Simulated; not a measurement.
**Electronic dielectric constant ε∞ of Ga2O3 (C2/m, No. 12) at several levels of theory**

No measured value is used here.

```
level (code)           value  cell (Å³/atom)
---------------  -----------  --------------
LDA             ___           10.22
PBE     4.22 ± 0.02           10.96
PBEsol  4.18 ± 0.02           10.56
r²SCAN         3.77           10.50
```

### Question
Some entries are withheld; supply them.

### Answer

- LDA, value: 4.08 ± 0.02

For crystals that are not cubic the mean over three axes is given.  A ± on a computed value is a rough bar: the spread of its extrapolation, a floor set from checks against published values, or a statistical error. The relaxations kept the C2/m symmetry, and at all four levels no zone-centre phonon is imaginary, so the cell is stable against small distortions that keep its size. Each level is taken at its own relaxed cell. Cutoffs and k meshes differ between the levels. The program's density-functional and Hartree–Fock values are scalar-relativistic unless marked +SOC, with PAW data made under PBE.
